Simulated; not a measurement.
System: chalcopyrite AgGaSe2. Method: PBE-D4 (plane waves, PAW).

Numerical settings: plane-wave cutoff 520 eV, 8×8×8 k mesh, Fermi–Dirac smearing 0.01 eV, no spin polarisation, scalar-relativistic PAW data made under PBE.

The volume scan:

| V (Å³/atom) | E − E_lowest (meV/atom) | P (GPa) |
|---|---|---|
| 23.561 | 7.68 | 2.606 |
| 24.052 | 1.84 | 1.229 |
| 24.543 | 0.00 | -0.003 |
| 25.033 | 1.73 | -1.103 |
| 25.524 | 6.63 | -2.080 |

### Question
Fit the third-order Birch–Murnaghan equation and give B0 and B′.

### Answer
V0 = 24.541 Å³/atom, B0 = 58.1 GPa, B′ = 4.7 (fit to the energies at full precision).

Shape and atoms are relaxed at each volume.

Note: the bulk modulus comes from volumes at which shape and atoms were relaxed.

Computed values are for the static lattice.
